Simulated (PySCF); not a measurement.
Gas-phase reaction: 2 CH3SiH2 + C4H8 (1-butene) + Si = 3 (CH3)2Si

Method: PySCF energies plus ideal-gas RRHO corrections (1 bar). S°(298 K) at PBE0/def2-TZVP differs from the NASA 1993 table for C4H8 (1-butene) (-15 J/mol/K); whether the harmonic model or the table's entry is off was not settled. † marks an energy on the PBE0/def2-TZVP geometry and frequencies; other levels use their own. 6-31G* has spherical d functions here. Open shells (unrestricted): CH3SiH2 (multiplicity 2), Si (multiplicity 3, electronic degeneracy 9); the rest are closed-shell singlets. Spin-orbit splitting is ignored; it lowers the true energy and changes the entropy of Si. B3LYP is the form with VWN-RPA correlation. No R ln 2 is added for the mirror-image form of (CH3)2Si. CH3SiH2, (CH3)2Si: computed as isolated molecules; such fragments, hydroxides, amides, oligomers or adducts are transient or little studied in the gas. The harmonic model lacks anharmonicity and excited electronic states, which grow with temperature; levels with a mode under 35 cm⁻¹ are left out. Internal rotation in CH3SiH2, C4H8 (1-butene), (CH3)2Si is treated as a harmonic vibration of one conformer, which makes the entropy rough.

ΔH° and ΔS° at 298 K: B3LYP/6-31G* -257 kJ, -99 J/K; HF/def2-TZVP† -91 kJ, -106 J/K; PBE/def2-TZVP† -286 kJ, -106 J/K; LDA/def2-TZVP† -350 kJ, -106 J/K; ωB97M-V/def2-TZVP† -334 kJ, -106 J/K.

Q: With the heat capacities included, give log10 K (1 bar) at 500, 1000, 1400, 1600, 2000 K from B3LYP/6-31G*, HF/def2-TZVP†, PBE/def2-TZVP†, LDA/def2-TZVP†, ωB97M-V/def2-TZVP†.

A: 
```tsv
T (K)	B3LYP/6-31G*	HF/def2-TZVP†	PBE/def2-TZVP†	LDA/def2-TZVP†	ωB97M-V/def2-TZVP†
500	21.8	4.0	24.5	31.2	29.5
1000	8.6	-0.4	9.8	13.2	12.3
1400	4.9	-1.6	5.7	8.0	7.4
1600	3.7	-2.0	4.4	6.5	5.9
2000	2.1	-2.6	2.5	4.2	3.8
```
